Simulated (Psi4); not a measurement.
# C3HF3 (3,3,3-trifluoroprop-1-yne) at B2PLYP/cc-pVDZ (density fitting for correlation)

Aim: the energy change on altering one bond length of C3HF3 (3,3,3-trifluoroprop-1-yne) at B2PLYP/cc-pVDZ (density fitting for correlation), from 2 runs. 

Program for the calculation: Psi4 1.11.

## 1. Starting point

C3HF3: 7 atoms, total charge 0, spin state singlet. SMILES: `C#CC(F)(F)F`. The coordinates come from a PBE0-D4/def2-TZVP relaxation.

Bond lengths: C1–C2 1.195 Å, C2–C3 1.461 Å, C3–F4 1.335 Å, C3–F5 1.335 Å, C3–F6 1.335 Å, C1–H7 1.066 Å. Angles: C1–C2–C3 180.0°, C2–C3–F4 111.2°, C2–C3–F5 111.2°, C2–C3–F6 111.2°, F4–C3–F5 107.7°, F4–C3–F6 107.7°, F5–C3–F6 107.7°, C2–C1–H7 180.0°.

## 2. The energy at B2PLYP/cc-pVDZ (density fitting for correlation)

The input, c3hf3.xyz:

```xyz
7
C3HF3
C      1.240120    -1.224310     0.056870
C      0.389860    -0.384860     0.017830
C     -0.649470     0.641190    -0.029790
F     -1.829820     0.117340    -0.368360
F     -0.353670     1.586810    -0.924540
F     -0.794980     1.236310     1.156350
H      1.997970    -1.972480     0.091640
```

The input, c3hf3_ase.py:

```python
import numpy as np
from ase.calculators.psi4 import Psi4
from ase.io import read

mol = read('c3hf3.xyz')
calc = Psi4(atoms=mol, method='b2plyp', basis='cc-pVDZ', memory='2200MB', num_threads=1, charge=0, multiplicity=1, label='psi4-calc')
calc.psi4.set_options({'puream': True, 'e_convergence': 1e-09, 'd_convergence': 1e-08, 'scf_type': 'pk', 'dft_radial_points': 99, 'dft_spherical_points': 590, 'num_frozen_docc': 6})
mol.calc = calc

print(f'energy: {mol.get_potential_energy():.6f} eV')
```

Run with:

```console
$ python c3hf3_ase.py
```

psi4-calc.dat (excerpt; [...] marks lines left out):

```text
[...]
  Running in c1 symmetry.
[...]
  Nuclear repulsion =  231.021486174478355
[...]
  Multiplicity = 1
[...]
  Nalpha       = 23
  Nbeta        = 23
[...]
    Number of basis functions: 89
[...]
   @RKS iter   1:  -413.62111847416975   -5.15132e-01   6.30182e-03 DIIS/ADIIS
[...]
   @RKS iter  10:  -413.75516751481103   -2.34763e-11   6.41589e-09 DIIS
[...]
    Orbital Energies [Eh]
    ---------------------
    Doubly Occupied:
       1A    -25.412418     2A    -25.412416     3A    -25.412416
       4A    -10.913418     5A    -10.675595     6A    -10.665709
       7A     -1.503942     8A     -1.408007     9A     -1.408006
      10A     -0.933323    11A     -0.842218    12A     -0.736579
      13A     -0.699758    14A     -0.699758    15A     -0.635906
      16A     -0.574426    17A     -0.574425    18A     -0.532850
      19A     -0.532849    20A     -0.511774    21A     -0.511285
      22A     -0.376498    23A     -0.376498
[...]
  @RKS Final Energy:  -413.75516751481103
   => Energetics <=
    Nuclear Repulsion Energy =            231.0214861744783548
    One-Electron Energy =               -1030.3273129447811698
    Two-Electron Energy =                 408.5335786013279176
    DFT Exchange-Correlation Energy =     -22.9829193458361587
    Empirical Dispersion Energy =           0.0000000000000000
    VV10 Nonlocal Energy =                  0.0000000000000000
    Total Energy =                       -413.7551675148110348
[...]
 Multipole Moments:
 ------------------------------------------------------------------------------------
     Multipole            Electronic (a.u.)      Nuclear  (a.u.)        Total (a.u.)
 ------------------------------------------------------------------------------------
 L = 1.  Multiply by 2.5417464519 to convert [e a0] to [Debye]
 Dipole X            :         -3.1501943            3.8209523            0.6707580
 Dipole Y            :          3.1100013           -3.7721937           -0.6621923
 Dipole Z            :         -0.1444438            0.1752039            0.0307601
 Magnitude           :                                                    0.9430595
[...]
```

Standard output:

```text
energy: -11267.143283 eV
```

Wall time 9.9 s (1 thread of Intel Xeon 6975P-C (Granite Rapids), shared host); peak memory 1.2 GiB.

## 3. The distorted shape

The input, run.py:

```python
import psi4

psi4.set_memory('2200 MB')
psi4.set_num_threads(1)
psi4.core.set_output_file('run.log', False)

mol = psi4.geometry("""
0 1
C      2.42597560    -2.65097584    -0.56493929
C      0.81921706    -1.06464524    -0.63871420
C     -1.14483199     0.87430825    -0.72870296
F     -3.37537022    -0.11562478    -1.36850753
F     -0.58585100     2.66127107    -2.41953541
F     -1.50229447     2.33628731     2.18518480
H      3.85810454    -4.06481223    -0.49923352
units bohr
symmetry c1
""")

psi4.set_options({
    'basis': 'cc-pVDZ',
    'puream': True,
    'e_convergence': 1e-09,
    'd_convergence': 1e-08,
    'scf_type': 'pk',
    'dft_radial_points': 99,
    'dft_spherical_points': 590,
    'num_frozen_docc': 6,
})

result, w = psi4.energy('b2plyp', return_wfn=True)
print('E =', round(result, 9))
```

Run with:

```console
$ python run.py
```

run.log (excerpt; [...] marks lines left out):

```text
[...]
  Running in c1 symmetry.
[...]
  Nuclear repulsion =  218.459156839263983
[...]
  Multiplicity = 1
[...]
  Nalpha       = 23
  Nbeta        = 23
[...]
    Number of basis functions: 89
[...]
   @RKS iter   1:  -413.51819099099725   -8.52407e-01   7.06410e-03 ADIIS/DIIS
[...]
   @RKS iter  13:  -413.69189299239287   -2.55795e-12   4.10336e-09 DIIS
[...]
    Orbital Energies [Eh]
    ---------------------
    Doubly Occupied:
       1A    -25.444313     2A    -25.444312     3A    -25.345930
       4A    -10.938234     5A    -10.694560     6A    -10.685738
       7A     -1.498741     8A     -1.430642     9A     -1.279989
      10A     -0.949143    11A     -0.854260    12A     -0.733984
      13A     -0.701113    14A     -0.661098    15A     -0.649109
      16A     -0.575548    17A     -0.563287    18A     -0.549006
      19A     -0.480377    20A     -0.466357    21A     -0.464116
      22A     -0.392034    23A     -0.389938
[...]
  @RKS Final Energy:  -413.69189299239287
   => Energetics <=
    Nuclear Repulsion Energy =            218.4591568392639829
    One-Electron Energy =               -1005.4430697158622934
    Two-Electron Energy =                 396.2002716102825275
    DFT Exchange-Correlation Energy =     -22.9082517260770864
    Empirical Dispersion Energy =           0.0000000000000000
    VV10 Nonlocal Energy =                  0.0000000000000000
    Total Energy =                       -413.6918929923928658
[...]
 Multipole Moments:
 ------------------------------------------------------------------------------------
     Multipole            Electronic (a.u.)      Nuclear  (a.u.)        Total (a.u.)
 ------------------------------------------------------------------------------------
 L = 1.  Multiply by 2.5417464519 to convert [e a0] to [Debye]
 Dipole X            :         -3.0180760            3.8454341            0.8273581
 Dipole Y            :          2.8303090           -3.8723206           -1.0420116
 Dipole Z            :         -0.5327346           -0.0243606           -0.5570951
 Magnitude           :                                                    1.4424509
[...]
```

The script printed:

```text
E = -414.007287494
```

Run time: 9.9 s. Hardware: 1 thread of Intel Xeon 6975P-C (Granite Rapids), shared host; peak memory 1.2 GiB.

## 4. Summary of results

At B2PLYP/cc-pVDZ (density fitting for correlation), 6 core orbitals frozen:

| quantity | value |
| --- | --- |
| first shape: total energy | -414.05988 Eh |
| first shape: HOMO energy (SCF part's orbitals) | -10.25 eV |
| first shape: LUMO energy (SCF part's orbitals) | 1.62 eV |
| first shape: HOMO–LUMO gap (SCF part's orbitals) | 11.87 eV |
| distorted shape: total energy | -414.00729 Eh |
| distorted shape: HOMO energy (SCF part's orbitals) | -10.61 eV |
| distorted shape: LUMO energy (SCF part's orbitals) | -0.34 eV |
| distorted shape: HOMO–LUMO gap (SCF part's orbitals) | 10.27 eV |
| energy change with the C3–F6 bond stretched from 1.335 to 1.735 Å | 1.431 eV |

**Reading.** With the C3–F6 bond stretched from 1.335 to 1.735 Å the energy rises by 1.43 eV (33 kcal/mol). The first shape isn't relaxed at this level, so the change isn't measured from a minimum.
